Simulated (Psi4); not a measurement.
**C2Cl4 (tetrachloroethylene): HSE06/def2-SVP**

Aim: the energy change on altering one bond length of C2Cl4 (tetrachloroethylene) at HSE06/def2-SVP, from 2 runs. 

The results are computed with Psi4 1.11.

### 1 The system as given

C2Cl4: 6 atoms, total charge 0, spin state singlet. As SMILES, `ClC(Cl)=C(Cl)Cl`. Geometry: relaxed at PBE0-D4/def2-TZVP.

Bond lengths: Cl1–C2 1.703 Å, C2–Cl3 1.703 Å, C2–C4 1.339 Å, C4–Cl5 1.703 Å, C4–Cl6 1.703 Å. Angles: Cl1–C2–Cl3 115.6°, Cl1–C2–C4 122.2°, Cl3–C2–C4 122.2°, C2–C4–Cl5 122.2°, C2–C4–Cl6 122.2°, Cl5–C4–Cl6 115.6°.

### 2 Energy and forces at HSE06/def2-SVP

input.json

```json
{
  "schema_name": "qcschema_input",
  "schema_version": 1,
  "molecule": {
    "schema_name": "qcschema_molecule",
    "schema_version": 2,
    "symbols": ["Cl", "C", "Cl", "C", "Cl", "Cl"],
    "geometry": [-1.3393056, -3.80821388, 0.05149504, -1.10985505, -0.59830619, 0.10385935, -3.889491, 0.9894228, 0.43788734, 1.10985505, 0.59830619, -0.10387825, 3.889491, -0.9894228, -0.43788734, 1.3393056, 3.80819498, -0.05149504],
    "molecular_charge": 0,
    "molecular_multiplicity": 1,
    "fix_symmetry": "c1"
  },
  "driver": "gradient",
  "model": {
    "method": "hse06",
    "basis": "def2-SVP"
  },
  "keywords": {
    "reference": "rks",
    "puream": true,
    "e_convergence": 1e-09,
    "d_convergence": 1e-08,
    "scf_type": "pk",
    "dft_radial_points": 99,
    "dft_spherical_points": 590,
    "scf_properties": ["MAYER_INDICES", "MULLIKEN_CHARGES", "LOWDIN_CHARGES"]
  }
}
```

Launch:

```console
$ psi4 --qcschema input.json -n 1 --memory 2200MB
```

stdout:

```text
[...]
  Running in c1 symmetry.
[...]
  Nuclear repulsion =  496.558399083261349
[...]
  Multiplicity = 1
[...]
  Nalpha       = 40
  Nbeta        = 40
[...]
    Number of basis functions: 100
[...]
   @RKS iter   1: -1915.63532547909836    4.21571e-01   4.11667e-03 ADIIS/DIIS
[...]
   @RKS iter  11: -1915.72203054320266    2.50111e-12   4.16613e-10 DIIS
[...]
  @RKS Final Energy: -1915.72203054320266
   => Energetics <=
    Nuclear Repulsion Energy =            496.5583990832613495
    One-Electron Energy =               -3632.0567390690985121
    Two-Electron Energy =                1314.1231431281614732
    DFT Exchange-Correlation Energy =     -94.3468336855270877
    Empirical Dispersion Energy =           0.0000000000000000
    VV10 Nonlocal Energy =                  0.0000000000000000
    Total Energy =                      -1915.7220305432026635
[...]
 Multipole Moments:
 ------------------------------------------------------------------------------------
     Multipole            Electronic (a.u.)      Nuclear  (a.u.)        Total (a.u.)
 ------------------------------------------------------------------------------------
 L = 1.  Multiply by 2.5417464519 to convert [e a0] to [Debye]
 Dipole X            :          0.0000040           -0.0000000            0.0000040
 Dipole Y            :          0.0000112            0.0000013            0.0000125
 Dipole Z            :          0.0000036           -0.0000027            0.0000009
 Magnitude           :                                                    0.0000132
[...]
  Mulliken Charges: (a.u.)
   Center  Symbol    Alpha    Beta     Spin     Total
       1    CL     8.50773  8.50773  0.00000 -0.01545
       2     C     2.98455  2.98455  0.00000  0.03091
       3    CL     8.50773  8.50773  0.00000 -0.01545
       4     C     2.98455  2.98455  0.00000  0.03091
       5    CL     8.50773  8.50773  0.00000 -0.01545
       6    CL     8.50773  8.50773  0.00000 -0.01545
   Total alpha = 40.00000, Total beta = 40.00000, Total charge = -0.00000
  Lowdin Charges: (a.u.)
   Center  Symbol    Alpha    Beta     Spin     Total
[...]
  -Total Gradient:
     Atom            X                  Y                   Z
    ------   -----------------  -----------------  -----------------
       1       -0.000150115762     0.006450275295     0.000170667433
       2        0.007071157026     0.003814992907    -0.000662802632
       3        0.005248395534    -0.003703904360    -0.000647245695
       4       -0.007070050058    -0.003810532740     0.000662204847
       5       -0.005249137538     0.003704710468     0.000647635365
       6        0.000149750538    -0.006455540781    -0.000170457951
[...]
```

The result, in JSON:

```text
{
 "driver": "gradient",
 "model": {
  "method": "hse06",
  "basis": "def2-SVP"
 },
 "success": true,
 "return_result": [-0.00015011576222285009, 0.006450275295242336, 0.00017066743346585977, 0.007071157026377756, 0.003814992907415063, -0.0006628026315716531, 0.005248395533559186, -0.003703904359834656, -0.0006472456954909889, -0.007070050057908936, -0.0038105327398804956, 0.0006622048474104313, -0.0052491375375236515, 0.0037047104680756476, 0.0006476353654139601, 0.00014975053754958875, -0.006455540780991614, -0.00017045795076503934],
 "properties": {
  "calcinfo_nbasis": 100,
  "calcinfo_nmo": 100,
  "calcinfo_nalpha": 40,
  "calcinfo_nbeta": 40,
  "calcinfo_natom": 6,
  "nuclear_repulsion_energy": 496.55839908326135,
  "return_energy": -1915.7220305432027,
  "return_gradient": [-0.00015011576222285009, 0.006450275295242336, 0.00017066743346585977, 0.007071157026377756, 0.003814992907415063, -0.0006628026315716531, 0.005248395533559186, -0.003703904359834656, -0.0006472456954909889, -0.007070050057908936, -0.0038105327398804956, 0.0006622048474104313, -0.0052491375375236515, 0.0037047104680756476, 0.0006476353654139601, 0.00014975053754958875, -0.006455540780991614, -0.00017045795076503934],
  "scf_one_electron_energy": -3632.0567390690985,
  "scf_two_electron_energy": 1314.1231431281615,
  "scf_xc_energy": -94.34683368552709,
  "scf_dipole_moment": [4.019221824469454e-06, 1.2544055664420739e-05, 9.245449217598622e-07],
  "scf_total_energy": -1915.7220305432027,
  "scf_total_gradient": [-0.00015011576222285009, 0.006450275295242336, 0.00017066743346585977, 0.007071157026377756, 0.003814992907415063, -0.0006628026315716531, 0.005248395533559186, -0.003703904359834656, -0.0006472456954909889, -0.007070050057908936, -0.0038105327398804956, 0.0006622048474104313, -0.0052491375375236515, 0.0037047104680756476, 0.0006476353654139601, 0.00014975053754958875, -0.006455540780991614, -0.00017045795076503934],
  "scf_iterations": 11
 }
}
```

Wall time 34 s (1 thread of Intel Xeon Platinum 8488C (Sapphire Rapids), shared host); peak memory 1.2 GiB.

### 3 The distorted shape

calc.py

```python
import psi4

psi4.set_memory(2200000000)
psi4.set_num_threads(1)
psi4.set_output_file('c2cl4.out', False)

geom = psi4.geometry("""
0 1
Cl    -0.854436    -4.053579    -0.006002
C     -0.587310    -0.316610     0.054960
Cl    -2.058230     0.523580     0.231720
C      0.587310     0.316610    -0.054970
Cl     2.058230    -0.523580    -0.231720
Cl     0.708730     2.015210    -0.027250
units angstrom
symmetry c1
""")

psi4.set_options({
    'basis': 'def2-SVP',
    'puream': True,
    'e_convergence': 1e-09,
    'd_convergence': 1e-08,
    'scf_type': 'pk',
    'dft_radial_points': 99,
    'dft_spherical_points': 590,
})

energy_value, wavefunction = psi4.gradient('hse06', return_wfn=True)
psi4.oeprop(wavefunction, 'LOWDIN_CHARGES', 'MAYER_INDICES', 'QUADRUPOLE', title='HSE06')
print('gradient / Eh bohr^-1')
print(energy_value.np.round(6))
print(f'energy = {wavefunction.energy():.10f} Eh')
```

Launch:

```console
$ python calc.py
```

c2cl4.out:

```text
[...]
  Running in c1 symmetry.
[...]
  Nuclear repulsion =  423.493282451332334
[...]
  Multiplicity = 1
[...]
  Nalpha       = 40
  Nbeta        = 40
[...]
    Number of basis functions: 100
[...]
   @RKS iter   1: -1915.26109572002429    2.47729e-01   5.38139e-03 ADIIS/DIIS
[...]
   @RKS iter  31: -1915.53461171713752    4.54747e-12   8.95414e-10 DIIS
[...]
  @RKS Final Energy: -1915.53461171713752
   => Energetics <=
    Nuclear Repulsion Energy =            423.4932824513323339
    One-Electron Energy =               -3485.3852543601783509
    Two-Electron Energy =                1240.5427572757951111
    DFT Exchange-Correlation Energy =     -94.1853970840864747
    Empirical Dispersion Energy =           0.0000000000000000
    VV10 Nonlocal Energy =                  0.0000000000000000
    Total Energy =                      -1915.5346117171375226
[...]
  -Total Gradient:
     Atom            X                  Y                   Z
    ------   -----------------  -----------------  -----------------
       1       -0.001548559854    -0.019181029640    -0.000294019204
       2        0.019239147703    -0.035585965580    -0.002900636454
       3       -0.012299888380     0.030600381709     0.002042202762
       4       -0.002219781407     0.029122558567     0.000933354010
       5       -0.002870820815     0.004462194491     0.000412396590
       6       -0.000302374559    -0.009415525970    -0.000192991918
[...]
 Multipole Moments:
 ------------------------------------------------------------------------------------
     Multipole            Electronic (a.u.)      Nuclear  (a.u.)        Total (a.u.)
 ------------------------------------------------------------------------------------
 L = 1.  Multiply by 2.5417464519 to convert [e a0] to [Debye]
 Dipole X            :          0.0047744            0.0195345            0.0243089
 Dipole Y            :          1.5241873            0.2732794            1.7974667
 Dipole Z            :          0.0359720            0.0044553            0.0404274
 Magnitude           :                                                    1.7980856
 L = 2.  Multiply by 1.3450342976 to convert [e a0^2] to [Debye ang]
 Quadrupole XX       :       -645.6413608          603.6784140          -41.9629468
 Quadrupole XY       :       -173.5488365          170.2627383           -3.2860982
[...]
```

The script printed:

```text
gradient / Eh bohr^-1
[[-0.001549 -0.019181 -0.000294]
 [ 0.019239 -0.035586 -0.002901]
 [-0.0123    0.0306    0.002042]
 [-0.00222   0.029123  0.000933]
 [-0.002871  0.004462  0.000412]
 [-0.000302 -0.009416 -0.000193]]
energy = -1915.5346117171 Eh
```

Wall time 74 s (1 thread of Intel Xeon Platinum 8488C (Sapphire Rapids), shared host); peak memory 1.1 GiB.

### 4 Outcome

Level: HSE06/def2-SVP.

| quantity | value |
| --- | --- |
| first shape: total energy | -1915.72203 Eh |
| first shape: dipole moment | 0.00 D |
| first shape: HOMO energy | -6.74 eV |
| first shape: LUMO energy | -1.15 eV |
| first shape: HOMO–LUMO gap | 5.59 eV |
| first shape: largest force on an atom | 0.415 eV/Å |
| distorted shape: total energy | -1915.53461 Eh |
| distorted shape: dipole moment | 4.57 D |
| distorted shape: HOMO energy | -7.48 eV |
| distorted shape: LUMO energy | -6.74 eV |
| distorted shape: HOMO–LUMO gap | 0.74 eV |
| distorted shape: largest force on an atom | 2.086 eV/Å |
| energy change with the Cl1–C2 bond stretched from 1.703 to 3.747 Å | 5.100 eV |

In words: One bond (distorted shape) is far stretched, which a spin-restricted single reference describes badly; a broken-symmetry solution may lie lower. With the Cl1–C2 bond stretched from 1.703 to 3.747 Å the energy rises by 5.10 eV (118 kcal/mol). The first shape isn't relaxed at this level, so the change isn't measured from a minimum. A restricted reference can't describe the breaking bond well at this length. The largest force (first shape) is 0.41 eV/Å: the shape isn't a stationary point for this species at this level.
